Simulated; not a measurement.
# The pair CO₂···COS: a pair, distance and angle, part 2 of 2

A grid of calculations on the pair CO₂···COS, to see where the energy is lowest and how it rises around there.

RKS BHLYP-D4/def2-SVPD. Earlier steps stand in the parts before.

## Step 3: The part COS alone, at the geometry typed

Input file input.yaml:

```yaml
crystal:
  periodic: [false, false, false]
  atoms:
    - { symbol: O, position_ang: [-0.011797, -0.006133, 0.801566] }
    - { symbol: C, position_ang: [-0.028498, -0.015039, 1.945615] }
    - { symbol: S, position_ang: [-0.051283, -0.027182, 3.50617] }
basis:
  gaussian: { orbitals: def2-SVPD }
hamiltonian:
  xc: { name: BHLYP }
  dispersion: d4
output:
  forces: true
```

The run is started by

```
> dft run input.yaml --threads 1 --pin off --max-ram 2560MiB --backend cpu --events-out ev --progress --plain --runs-dir out
```

Output, cut to the lines that bear on the results:

```text
Warning: RAYON_NUM_THREADS=1 ignored (pool sized by the plan → 1); use --threads N
[...]
Functional definition: BHLYP
[...]
670 factors; integrals over basis functions are off by at most 1.2e-3 eV
[...]
mean field -13912.40293289 eV, -511.2713776182 hartree, gradient 9.5e-6 eV, S^2 0.000000; 0 other end points of the search recorded, 0 dependent functions left out
[...]
reference -13912.40308175 eV, -511.2713830889 hartree; 15, 15 occupied and 55, 55 virtual orbitals, 670 factors
Total energy: -13912.46177094 eV, -511.2735398769 hartree
Atom 0 at    -0.011797    -0.006133     0.801566 Å, force    -0.001142    -0.000609     0.078243 eV/Å
Atom 1 at    -0.028498    -0.015039     1.945615 Å, force     0.002960     0.001578    -0.202732 eV/Å
Atom 2 at    -0.051283    -0.027182     3.506170 Å, force    -0.001817    -0.000969     0.124489 eV/Å
Dipole moment:    -0.002131    -0.001136     0.145992 e Å
```

Run time: 1.4 s. Hardware: 1 thread of Arm Neoverse V1, shared host; peak memory 0.11 GiB.

## Step 4: Reference: CO2 by itself, as typed

Input file input.yaml:

```yaml
crystal:
  periodic: [false, false, false]
  atoms:
    - { symbol: O, position_ang: [0.134277, 1.160254, -2.076464] }
    - { symbol: C, position_ang: [0.030454, 0.016081, -2.079619] }
    - { symbol: O, position_ang: [-0.073153, -1.12798, -2.097267] }
basis:
  gaussian: { orbitals: def2-SVPD }
hamiltonian:
  xc: { name: BHLYP }
  dispersion: d4
output:
  forces: true
```

The run is started by

```
> dft run input.yaml --threads 1 --pin off --max-ram 2560MiB --backend cpu --events-out ev --progress --plain --runs-dir out
```

Output, cut to the lines that bear on the results:

```text
Warning: RAYON_NUM_THREADS=1 ignored (pool sized by the plan → 1); use --threads N
[...]
Functional definition: BHLYP
[...]
590 factors; their error is unknown
[...]
mean field -5125.44544596 eV, -188.3566459872 hartree, gradient 1.7e-5 eV, S^2 0.000000; 0 other end points of the search recorded, 0 dependent functions left out
[...]
reference -5125.44558809 eV, -188.3566512106 hartree; 11, 11 occupied and 55, 55 virtual orbitals, 590 factors
Total energy: -5125.47448842 eV, -188.3577132780 hartree
Atom 0 at     0.134277     1.160254    -2.076464 Å, force     0.000998     0.020388     0.060065 eV/Å
Atom 1 at     0.030454     0.016081    -2.079619 Å, force     0.001785     0.000927    -0.119752 eV/Å
Atom 2 at    -0.073153    -1.127980    -2.097267 Å, force    -0.002783    -0.021315     0.059686 eV/Å
Dipole moment:    -0.000069    -0.000036     0.004603 e Å
```

Run time: 0.92 s. Hardware: 1 thread of Arm Neoverse V1, shared host; peak memory 0.097 GiB.

## Step 5: Setting up the map

- distance O4···C2: 9 values from 2.421 to 4.421 Å
- turn of O1, C2, O3 about O4: 9 values from −60 to 60 °

Nothing else is relaxed (both partners rigid). Energies count from the two partners far apart, frozen as in the relaxed pair, each in its own basis (no counterpoise correction). Points are written as (first, second).

Of the runs on the grid, 2 are shown in the steps below; the others differ only in the two coordinates.

## Step 6: Point (2.927 Å, 0°)

Input file input.yaml:

```yaml
crystal:
  periodic: [false, false, false]
  atoms:
    - { symbol: O, position_ang: [0.134943, 1.160604, -2.121877] }
    - { symbol: C, position_ang: [0.03112, 0.016431, -2.125032] }
    - { symbol: O, position_ang: [-0.072487, -1.12763, -2.14268] }
    - { symbol: O, position_ang: [-0.011797, -0.006133, 0.801566] }
    - { symbol: C, position_ang: [-0.028498, -0.015039, 1.945615] }
    - { symbol: S, position_ang: [-0.051283, -0.027182, 3.50617] }
basis:
  gaussian: { orbitals: def2-SVPD }
hamiltonian:
  xc: { name: BHLYP }
  dispersion: d4
output:
  forces: true
```

The run is started by

```
> dft run input.yaml --threads 1 --pin off --max-ram 2560MiB --backend cpu --events-out ev --progress --plain --runs-dir out
```

Output, cut to the lines that bear on the results:

```text
Warning: RAYON_NUM_THREADS=1 ignored (pool sized by the plan → 1); use --threads N
[...]
Functional definition: BHLYP
[...]
1318 factors; integrals over basis functions are off by at most 1.2e-3 eV
[...]
mean field -19037.90042967 eV, -699.6299364381 hartree, gradient 1.8e-5 eV, S^2 0.000000; 0 other end points of the search recorded, 0 dependent functions left out
[...]
reference -19037.90063890 eV, -699.6299441272 hartree; 26, 26 occupied and 110, 110 virtual orbitals, 1318 factors
Total energy: -19038.02279708 eV, -699.6344333573 hartree
Atom 0 at     0.134943     1.160604    -2.121877 Å, force     0.000084     0.002200     0.007333 eV/Å
Atom 1 at     0.031120     0.016431    -2.125032 Å, force    -0.000029    -0.000004     0.003796 eV/Å
Atom 2 at    -0.072487    -1.127630    -2.142680 Å, force    -0.000327    -0.002327     0.007319 eV/Å
Atom 3 at    -0.011797    -0.006133     0.801566 Å, force     0.000226     0.000086    -0.014396 eV/Å
Atom 4 at    -0.028498    -0.015039     1.945615 Å, force     0.000077     0.000073    -0.006618 eV/Å
Atom 5 at    -0.051283    -0.027182     3.506170 Å, force    -0.000031    -0.000028     0.002566 eV/Å
Dipole moment:    -0.003116    -0.001654     0.213214 e Å
```

Wall time 6.8 s (1 thread of Arm Neoverse V1, shared host); peak memory 0.29 GiB.

That is −698 cm⁻¹ from the zero.

## Step 7: The run at (3.178 Å, 0°)

Input file input.yaml:

```yaml
crystal:
  periodic: [false, false, false]
  atoms:
    - { symbol: O, position_ang: [0.138623, 1.162539, -2.372842] }
    - { symbol: C, position_ang: [0.034801, 0.018366, -2.375998] }
    - { symbol: O, position_ang: [-0.068807, -1.125695, -2.393646] }
    - { symbol: O, position_ang: [-0.011797, -0.006133, 0.801566] }
    - { symbol: C, position_ang: [-0.028498, -0.015039, 1.945615] }
    - { symbol: S, position_ang: [-0.051283, -0.027182, 3.50617] }
basis:
  gaussian: { orbitals: def2-SVPD }
hamiltonian:
  xc: { name: BHLYP }
  dispersion: d4
output:
  forces: true
```

The run is started by

```
> dft run input.yaml --threads 1 --pin off --max-ram 2560MiB --backend cpu --events-out ev --progress --plain --runs-dir out
```

Output, cut to the lines that bear on the results:

```text
Warning: RAYON_NUM_THREADS=1 ignored (pool sized by the plan → 1); use --threads N
[...]
Functional definition: BHLYP
[...]
1318 factors; integrals over basis functions are off by at most 1.2e-3 eV
[...]
mean field -19037.89511103 eV, -699.6297409816 hartree, gradient 1.9e-5 eV, S^2 0.000000; 0 other end points of the search recorded, 0 dependent functions left out
[...]
reference -19037.89532389 eV, -699.6297488040 hartree; 26, 26 occupied and 110, 110 virtual orbitals, 1318 factors
Total energy: -19038.01105896 eV, -699.6340019896 hartree
Atom 0 at     0.138623     1.162539    -2.372842 Å, force     0.000597     0.011358     0.030729 eV/Å
Atom 1 at     0.034801     0.018366    -2.375998 Å, force    -0.000027    -0.000021     0.002464 eV/Å
Atom 2 at    -0.068807    -1.125695    -2.393646 Å, force    -0.001505    -0.011824     0.030530 eV/Å
Atom 3 at    -0.011797    -0.006133     0.801566 Å, force     0.000685     0.000333    -0.045801 eV/Å
Atom 4 at    -0.028498    -0.015039     1.945615 Å, force     0.000634     0.000370    -0.044643 eV/Å
Atom 5 at    -0.051283    -0.027182     3.506170 Å, force    -0.000384    -0.000217     0.026721 eV/Å
Dipole moment:    -0.002913    -0.001547     0.199358 e Å
```

Run time: 6.5 s. Hardware: 1 thread of Arm Neoverse V1, shared host; peak memory 0.29 GiB.

On the map this point reads −603 cm⁻¹.

## Step 8: The map

67 points were computed, 14 more follow by symmetry. Energies in cm⁻¹, from the two partners far apart, frozen as in the relaxed pair, each in its own basis (no counterpoise correction):

| turn of O1, C2, O3 about O4 (°) ↓, distance O4···C2 (Å) → | 2.421 | 2.529 | 2.708 | 2.927 | 3.178 | 3.456 | 3.757 | 4.080 | 4.421 |
| --- | --- | --- | --- | --- | --- | --- | --- | --- | --- |
| 60 | 464 | −48 | −466 | −596 | −543 | −421 | −299 | −206 | −141 |
| 45 | 338 | −141 | −522 | −628 | −561 | −432 | −308 | −214 | −148 |
| 30 | 259 | −206 | −569 | −658 | −579 | −444 | −317 | −221 | −155 |
| 15 | 201 | −257 | −610 | −686 | −596 | −454 | −324 | −227 | −160 |
| 0 | 179 | −277 | −627 | −698 | −603 | −459 | −328 | −230 | −163 |
| −15 | 201 | −257 | −610 | −686 | −596 | −454 | −324 | −227 | −160 |
| −30 | 259 | −206 | −569 | −658 | −579 | −444 | −317 | −221 | −155 |
| −45 | 338 | −141 | −522 | −628 | −561 | −432 | −308 | −214 | −148 |
| −60 | 465 | −48 | −466 | −596 | −543 | −421 | −299 | −206 | −141 |

On the same grid, largest force on an atom (eV/Å):

| turn of O1, C2, O3 about O4 (°) ↓, distance O4···C2 (Å) → | 2.421 | 2.529 | 2.708 | 2.927 | 3.178 | 3.456 | 3.757 | 4.080 | 4.421 |
| --- | --- | --- | --- | --- | --- | --- | --- | --- | --- |
| 60 | 0.56 | 0.34 | 0.24 | 0.18 | 0.14 | 0.12 | 0.11 | 0.10 | 0.12 |
| 45 | 0.54 | 0.29 | 0.17 | 0.13 | 0.10 | 0.09 | 0.08 | 0.10 | 0.13 |
| 30 | 0.55 | 0.30 | 0.11 | 0.08 | 0.08 | 0.06 | 0.08 | 0.11 | 0.13 |
| 15 | 0.58 | 0.33 | 0.09 | 0.04 | 0.06 | 0.07 | 0.10 | 0.12 | 0.14 |
| 0 | 0.59 | 0.34 | 0.10 | 0.01 | 0.05 | 0.08 | 0.10 | 0.12 | 0.14 |
| −15 | 0.58 | 0.33 | 0.09 | 0.04 | 0.06 | 0.07 | 0.10 | 0.12 | 0.14 |
| −30 | 0.55 | 0.30 | 0.11 | 0.08 | 0.08 | 0.06 | 0.08 | 0.11 | 0.13 |
| −45 | 0.54 | 0.29 | 0.17 | 0.13 | 0.10 | 0.09 | 0.08 | 0.10 | 0.13 |
| −60 | 0.56 | 0.34 | 0.24 | 0.18 | 0.14 | 0.12 | 0.11 | 0.10 | 0.12 |

On the same grid, dipole moment (D):

```
turn of O1, C2, O3 about O4 (°) ↓, distance O4···C2 (Å) →  2.421  2.529  2.708  2.927  3.178  3.456  3.757  4.080  4.421
                                                       60   1.06   1.01   0.95   0.90   0.86   0.82   0.79   0.77   0.76
                                                       45   1.14   1.08   1.02   0.95   0.90   0.86   0.82   0.80   0.78
                                                       30   1.20   1.14   1.06   0.99   0.93   0.88   0.84   0.81   0.79
                                                       15   1.23   1.17   1.09   1.02   0.95   0.90   0.86   0.83   0.80
                                                        0   1.25   1.18   1.10   1.02   0.96   0.90   0.86   0.83   0.81
                                                      −15   1.23   1.17   1.09   1.02   0.95   0.90   0.86   0.83   0.80
                                                      −30   1.20   1.14   1.06   0.99   0.93   0.88   0.84   0.81   0.79
                                                      −45   1.14   1.08   1.02   0.95   0.90   0.86   0.82   0.80   0.78
                                                      −60   1.06   1.01   0.95   0.90   0.86   0.82   0.79   0.77   0.76
```

## Step 9: Results

The summary covers parts 1 to 2.

| quantity | value |
| --- | --- |
| lowest point | (2.927 Å, 0°), −698 cm⁻¹ |
| highest computed point | (2.421 Å, −60°), 1163 cm⁻¹ above the lowest |
| largest force on an atom (eV/Å) | 0.01 at (2.927 Å, 0°) to 0.59 at (2.421 Å, 0°); 0.01 at the lowest point |
| dipole moment (D) | 0.76 at (4.421 Å, −60°) to 1.25 at (2.421 Å, 0°); 1.02 at the lowest point |
| time for the whole task | 12 min on 1 thread, shared host |

What this shows: The lowest computed point is at (2.927 Å, 0°), −698 cm⁻¹ from the two partners far apart, frozen as in the relaxed pair, each in its own basis (no counterpoise correction). The grid is coarse, so the lowest point of the scanned range may lie between grid points; coordinates that were held can hide deeper minima. No other kind of well shows on this grid. The highest computed point, (2.421 Å, −60°), lies 1163 cm⁻¹ above the lowest. Round the minimum the two coordinates are nearly uncoupled. No counterpoise correction was made, so wells between separate parts tend to come out somewhat too deep.
